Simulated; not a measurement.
Nudged elastic band run: BFH$_{2}$S

input.yaml

```yaml
crystal:
  periodic: [false, false, false]
  atoms:
    - { symbol: F, position_ang: [-1.13648, -0.89659, -1.070668] }
    - { symbol: B, position_ang: [-0.418507, -0.3387, -0.10745] }
    - { symbol: S, position_ang: [0.975625, 0.700834, -0.585091] }
    - { symbol: H, position_ang: [-0.715334, -0.540552, 1.042096] }
    - { symbol: H, position_ang: [1.344595, 1.001409, 0.679713] }
basis:
  gaussian: { orbitals: def2-SVP }
hamiltonian:
  xc: b3lyp
  dispersion: d4
neb:
  order_check: false
  images: 7
  f_tol: 0.05
  max_iterations: 60
  final_atoms:
    - { symbol: F, position_ang: [-0.74429124, -0.60290639, -1.10835398] }
    - { symbol: B, position_ang: [-0.43062798, -0.34299079, 0.15330553] }
    - { symbol: S, position_ang: [0.96387583, 0.71399678, 0.57149822] }
    - { symbol: H, position_ang: [-1.08613556, -0.81876802, 1.04377896] }
    - { symbol: H, position_ang: [1.34707796, 0.97706943, -0.70162872] }
  initial_path:
    images:
      - { positions_ang: [[-1.13648, -0.89659, -1.070668], [-0.418507, -0.3387, -0.10745], [0.975625, 0.700834, -0.585091], [-0.715334, -0.540552, 1.042096], [1.344595, 1.001409, 0.679713]] }
      - { positions_ang: [[-1.15172247, -0.91238454, -1.08074615], [-0.42617834, -0.33950019, -0.10709773], [0.98035343, 0.70712183, -0.58470874], [-0.69753348, -0.52699009, 1.037753], [1.34497985, 0.99815399, 0.69339962]] }
      - { positions_ang: [[-1.16696493, -0.92817908, -1.09082429], [-0.43384967, -0.34030038, -0.10674547], [0.98508186, 0.71340966, -0.58432649], [-0.67973296, -0.51342818, 1.03341001], [1.34536471, 0.99489898, 0.70708624]] }
      - { positions_ang: [[-1.1822074, -0.94397361, -1.10090244], [-0.44152101, -0.34110057, -0.1063932], [0.9898103, 0.71969749, -0.58394423], [-0.66193245, -0.49986627, 1.02906701], [1.34574956, 0.99164396, 0.72077286]] }
      - { positions_ang: [[-1.19744986, -0.95976815, -1.11098058], [-0.44919235, -0.34190077, -0.10604094], [0.99453873, 0.72598532, -0.58356198], [-0.64413193, -0.48630436, 1.02472401], [1.34613441, 0.98838895, 0.73445948]] }
      - { positions_ang: [[-1.08416021, -0.87055271, -1.11032393], [-0.44455126, -0.34217327, -0.04120432], [0.986873, 0.72298819, -0.29479693], [-0.75463284, -0.56942027, 1.02948775], [1.3463703, 0.98555907, 0.37543743]] }
      - { positions_ang: [[-0.97087055, -0.78133727, -1.10966728], [-0.43991017, -0.34244578, 0.0236323], [0.97920728, 0.71999105, -0.00603188], [-0.86513375, -0.65253619, 1.03425148], [1.34660618, 0.98272919, 0.01641538]] }
      - { positions_ang: [[-0.85758089, -0.69212183, -1.10901063], [-0.43526907, -0.34271828, 0.08846891], [0.97154155, 0.71699391, 0.28273317], [-0.97563466, -0.7356521, 1.03901522], [1.34684207, 0.97989931, -0.34260667]] }
      - { positions_ang: [[-0.74429124, -0.60290639, -1.10835398], [-0.43062798, -0.34299079, 0.15330553], [0.96387583, 0.71399678, 0.57149822], [-1.08613556, -0.81876802, 1.04377896], [1.34707796, 0.97706943, -0.70162872]] }
```

Run as:

```bash
$ dft run input.yaml --threads 1 --pin off --max-ram 2048MiB --backend cpu --events-out ev --progress --plain --runs-dir out
```

Output, in part (warnings, iteration lines, the closing report on the highest movable image, with atoms numbered from 0):

```
NEB end point (image 0): max|allowed force component| = 1.353e-2 eV/Å (the criterion of neb.relax_end_points is 1.000e-2)
NEB end point (image 8): max|allowed force component| = 6.714e-3 eV/Å (the criterion of neb.relax_end_points is 1.000e-2)
NEB iter   1: max|band force component| = 3.628e2 eV/Å  barrier→ = 85.4112 eV  barrier← = 85.4273 eV  Δτ_max = 0.1998 Å  (204 SCF iters)
NEB iter   2: max|band force component| = 1.006e2 eV/Å  barrier→ = 23.9168 eV  barrier← = 23.9329 eV  Δτ_max = 0.1936 Å  (183 SCF iters)
NEB iter   3: max|band force component| = 6.307e1 eV/Å  barrier→ = 14.7102 eV  barrier← = 14.7263 eV  Δτ_max = 0.1974 Å  (187 SCF iters)
NEB iter   4: max|band force component| = 2.621e1 eV/Å  barrier→ = 6.7629 eV  barrier← = 6.7790 eV  Δτ_max = 0.1760 Å  (191 SCF iters)
NEB iter   5: max|band force component| = 1.400e1 eV/Å  barrier→ = 3.3573 eV  barrier← = 3.3734 eV  Δτ_max = 0.1969 Å  (186 SCF iters)
NEB iter   6: max|band force component| = 5.965e0 eV/Å  barrier→ = 2.1502 eV  barrier← = 2.1663 eV  Δτ_max = 0.1937 Å  (177 SCF iters)
NEB iter   7: max|band force component| = 2.632e0 eV/Å  barrier→ = 1.6638 eV  barrier← = 1.6799 eV  Δτ_max = 0.1874 Å  (183 SCF iters)
NEB iter   8: max|band force component| = 2.184e0 eV/Å  barrier→ = 1.2138 eV  barrier← = 1.2299 eV  Δτ_max = 0.1013 Å  (193 SCF iters)
NEB iter   9: max|band force component| = 2.297e0 eV/Å  barrier→ = 0.9646 eV  barrier← = 0.9807 eV  Δτ_max = 0.1023 Å  (182 SCF iters)
NEB iter  10: max|band force component| = 2.102e0 eV/Å  barrier→ = 0.7746 eV  barrier← = 0.7908 eV  Δτ_max = 0.1018 Å  (184 SCF iters)
NEB iter  11: max|band force component| = 1.178e0 eV/Å  barrier→ = 0.6553 eV  barrier← = 0.6715 eV  Δτ_max = 0.1018 Å  (181 SCF iters)
NEB iter  12: max|band force component| = 7.173e-1 eV/Å  barrier→ = 0.5708 eV  barrier← = 0.5869 eV  Δτ_max = 0.2000 Å  (173 SCF iters)
NEB iter  13: max|band force component| = 6.689e-1 eV/Å  barrier→ = 0.5751 eV  barrier← = 0.5912 eV  Δτ_max = 0.1512 Å  (182 SCF iters)
NEB iter  14: max|band force component| = 7.719e-1 eV/Å  barrier→ = 0.5866 eV  barrier← = 0.6027 eV  Δτ_max = 0.0237 Å  (180 SCF iters)
NEB iter  15: max|band force component| = 4.366e-1 eV/Å  barrier→ = 0.5778 eV  barrier← = 0.5939 eV  CI = image 4  Δτ_max = 0.0179 Å  (163 SCF iters)
NEB iter  16: max|band force component| = 1.035e-1 eV/Å  barrier→ = 0.5741 eV  barrier← = 0.5902 eV  CI = image 4  Δτ_max = 0.0054 Å  (164 SCF iters)
NEB iter  17: max|band force component| = 5.818e-2 eV/Å  barrier→ = 0.5738 eV  barrier← = 0.5899 eV  CI = image 4  Δτ_max = 0.0038 Å  (142 SCF iters)
NEB iter  18: max|band force component| = 2.398e-2 eV/Å  barrier→ = 0.5738 eV  barrier← = 0.5899 eV  CI = image 4  Δτ_max = 0.0000 Å  (293 SCF iters)
Total energy: -14257.34753188 eV, -523.9478578193 hartree
Atom 0 at    -0.719296    -0.898335    -1.144893 Å, force     0.004055     0.004592    -0.008448 eV/Å
Atom 1 at    -0.471860    -0.288214    -0.004400 Å, force    -0.008541    -0.013177     0.010739 eV/Å
Atom 2 at     0.495162     1.299146    -0.004920 Å, force    -0.003769     0.004602    -0.002243 eV/Å
Atom 3 at    -0.909983    -0.795566     0.998327 Å, force     0.003975     0.007179    -0.000020 eV/Å
Atom 4 at     1.655876     0.609369     0.114485 Å, force     0.004280    -0.003196    -0.000027 eV/Å
Dipole moment:     0.122078    -0.130990     0.120611 e Å
```

It converged. A vibrational analysis at the climbing image gives one clearly imaginary mode, 484i cm⁻¹: a first-order saddle point.

Final band (atoms are numbered from 1 in the order of the input):

```json
{"image": "0", "path coordinate (Å)": "0.00", "energy (eV)": "0.00", "dihedral F1–B2–S3–H5 (°)": "-180"}
{"image": "1", "path coordinate (Å)": "0.32", "energy (eV)": "0.08", "dihedral F1–B2–S3–H5 (°)": "-157"}
{"image": "2", "path coordinate (Å)": "0.65", "energy (eV)": "0.28", "dihedral F1–B2–S3–H5 (°)": "-135"}
{"image": "3", "path coordinate (Å)": "0.98", "energy (eV)": "0.49", "dihedral F1–B2–S3–H5 (°)": "-113"}
{"image": "4", "path coordinate (Å)": "1.30", "energy (eV)": "0.57", "dihedral F1–B2–S3–H5 (°)": "-90"}
{"image": "5", "path coordinate (Å)": "1.62", "energy (eV)": "0.49", "dihedral F1–B2–S3–H5 (°)": "-68"}
{"image": "6", "path coordinate (Å)": "1.93", "energy (eV)": "0.28", "dihedral F1–B2–S3–H5 (°)": "-45"}
{"image": "7", "path coordinate (Å)": "2.25", "energy (eV)": "0.07", "dihedral F1–B2–S3–H5 (°)": "-22"}
{"image": "8", "path coordinate (Å)": "2.56", "energy (eV)": "-0.02", "dihedral F1–B2–S3–H5 (°)": "0"}
```

The run took 2.7 min on 1 CPU thread of a shared host.
